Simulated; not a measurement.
## SiO, singlet: the ladder up to full CI

Geometry: a point of a stretch scan, not a stationary point.

```yaml
atoms:
  - { symbol: Si, position_ang: [0.0000, 0.0000, 0.0000] }
  - { symbol: O, position_ang: [0.0000, 0.0000, 5.1710] }
```

Basis 6-31G. Correlated methods freeze the noble-gas cores, which leaves 10 electrons in 16 orbitals. R marks a restricted (for open shells ROHF) determinant, U an unrestricted one. Active spaces: pair = (2e, 2o) about the gap; valence = (10e, 8o) chosen from the atoms' valence shells.

Full CI is exact within this basis and frozen core; it isn't the basis-set limit. The frozen core follows each run's orbitals, which can shift R against U totals by a few meV.

Unrestricted rows (U) aren't spin-pure: their determinants' ⟨S²⟩ exceeds S(S+1) by up to 2.00, so they mix in states of higher spin.

* UHF ⟨S²⟩: 2.003
* T1 diagnostic (RCCSD): 0.0046
* largest doubles amplitude (RCCSD): 0.313

```tsv
level	E − E(determinant under the R cluster runs) (eV)
UHF	-4.9836
UMP2	-6.7345
UCCSD	-7.1973
UCCSD(T)	-7.2098
```

(1) Estimate how far full CI in 6-31G lies from UCCSD(T). The table doesn't fix it; the size of (T) and the diagnostics are the guide.

(1) Full CI in 6-31G lies 3 meV below UCCSD(T), which is 21 % of the (T) step (-12 meV). The determinant isn't spin-pure, RHF is unstable towards spin polarisation, but (T) still catches most of what CCSD lacks.

The other levels:

```tsv
level	E − E(full CI) (meV)	share of correlation (%)	wall time
CISD	2329	67.71	0.48 s
UCCSDT	-1	100.02	–
CISDTQ	90	98.76	2.4 s
UCCSDT(Q)	-2	100.03	11 s
```

The correlation energy at full CI, counted from the determinant under the R cluster runs, is -7.212 eV. That run took 88 s on 1 thread of Arm Neoverse V2, shared host over 4,777,056 determinants.

Run but not shown, since their state, orbitals or frozen core can't be matched to the reference's or they repeat it: RHF, RMP2, RCCSD, RCCSD(T), BCCD(T), RCCSDT, RCCSDT(Q), CASSCF (pair space), NEVPT2 (pair space), CASSCF (valence space), NEVPT2 (valence space), MRCISD (valence space), MRCISD+Q (valence space).

Times hold each run's SCF and search for its determinant on a shared host, so for small cases they say little of a method's own cost; they ran on 1 thread of Arm Neoverse V2.

The full-CI state has the irrep A1 of C2v, in the program's axes (one component, if the state is degenerate).

Natural occupations of full CI about the gap: 1.989 1.951 1.513 1.230 1.230 0.768 0.768 0.492 0.012 0.010; effectively unpaired electrons, Σ n²(2−n)², 4.69. No single determinant describes this state well, so single-reference rows can miss without a flag.
